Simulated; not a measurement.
The input, for the program:

```yaml
crystal:
  periodic: [false, false, false]
  atoms:
    - {symbol: Si, position_ang: [0.000000, 0.000000, 0.000000]}
    - {symbol: Cl, position_ang: [0.000000, 0.000000, 2.067100]}
basis:
  gaussian: {orbitals: cc-pVDZ}
total_charge: 1
magnetization: {spin_polarized: false, initial_magnetization: 2}
correlation: {method: ccsd_t, electrons: outside_noble_gas, diis_vectors: 12}
output: {forces: true}
```

```sh
$ dft run in.yaml --threads 1 --pin off --events-out ev --progress --plain --max-ram 2393MiB
```

The program prints:

```
379 factors; integrals over basis functions are off by at most 1.0e-3 eV
mean field evaluation 1: about -20352.6745 eV, gradient 2.2e1 eV
mean field evaluation 2: about -20352.6783 eV, gradient 2.2e1 eV
mean field evaluation 4: about -20355.2723 eV, gradient 2.3e0 eV
mean field evaluation 8: about -20355.4148 eV, gradient 1.2e-1 eV
mean field evaluation 16: about -20355.3766 eV, gradient 1.2e0 eV
mean field evaluation 32: about -20354.0525 eV, gradient 8.7e-5 eV
mean field evaluation 64: about -20354.2827 eV, gradient 2.0e-1 eV
mean field evaluation 96: about -20354.2821 eV, gradient 2.3e-1 eV
mean field evaluation 128: about -20354.2833 eV, gradient 8.7e-2 eV
mean field evaluation 160: about -20354.2826 eV, gradient 6.7e-4 eV
mean field evaluation 192: about -20355.4150 eV, gradient 1.5e-2 eV
mean field evaluation 224: about -20351.4358 eV, gradient 1.2e-1 eV
mean field evaluation 256: about -20354.0462 eV, gradient 1.0e0 eV
mean field evaluation 288: about -20351.4360 eV, gradient 4.4e-3 eV
mean field evaluation 320: about -20349.6905 eV, gradient 8.3e-4 eV
mean field evaluation 352: about -20354.2826 eV, gradient 2.3e-3 eV
mean field evaluation 384: about -20350.3756 eV, gradient 1.0e1 eV
mean field evaluation 416: about -20349.3453 eV, gradient 5.1e-1 eV
mean field -20355.41502621 eV, -748.0477048172 hartree, gradient 1.1e-6 eV, S^2 2.000000; 10 other end points of the search recorded, 0 dependent functions left out
mean field evaluation 448: about -20354.5450 eV, gradient 1.6e-4 eV
determinant -20355.41502621 eV, -748.0477048172 hartree, with singles and doubles -20360.73291520 eV, -748.2431336332 hartree
determinant -20354.28261344 eV, -748.0060894158 hartree, with singles and doubles -20359.73557630 eV, -748.2064821044 hartree
determinant -20354.05249955 eV, -747.9976328860 hartree, with singles and doubles -20359.51790647 eV, -748.1984828857 hartree
10 core orbitals not correlated: weight in the atoms' cores, before any rotation towards them, 1.000 or more for the frozen orbitals, at most 0.000 for the correlated occupied ones
reference -20355.41502621 eV, -748.0477048172 hartree; 6, 4 occupied and 20, 22 virtual orbitals, 379 factors
second order -4.66550823 eV of doubles, -0.04717524 eV of singles
cycle   1  -5.31888168 eV  change   -9.9e-4 eV  update   1.5e-3
cycle   2  -5.31930461 eV  change   -4.2e-4 eV  update   1.0e-3
cycle   3  -5.31975068 eV  change   -4.5e-4 eV  update   5.6e-4
cycle   4  -5.31973771 eV  change    1.3e-5 eV  update   1.8e-4
cycle   5  -5.31994871 eV  change   -2.1e-4 eV  update   5.6e-5
cycle   6  -5.32003663 eV  change   -8.8e-5 eV  update   2.4e-5
cycle   7  -5.32003413 eV  change    2.5e-6 eV  update   7.2e-6
cycle   8  -5.32003077 eV  change    3.4e-6 eV  update   3.2e-6
cycle   9  -5.32003060 eV  change    1.7e-7 eV  update   1.0e-6
perturbative correction -0.18314553 eV, -0.0067304742 hartree
the calculation of the forces begins
Total energy: -20360.91820234 eV, -748.2499428100 hartree
Atom 0 at     0.000000     0.000000     0.000000 Å, force     0.000000     0.000000     0.476136 eV/Å
Atom 1 at     0.000000     0.000000     2.067100 Å, force     0.000000    -0.000000    -0.476136 eV/Å
Dipole moment:     0.000000     0.000000    -0.811560 e Å
```

Forces (eV/Å):
```
Si   0.000  0.000  0.476
Cl   0.000  0.000 -0.476
```

Ran on 1 thread of Arm Neoverse V1, shared host: 3.3 s wall, 0.2 GiB peak host memory.
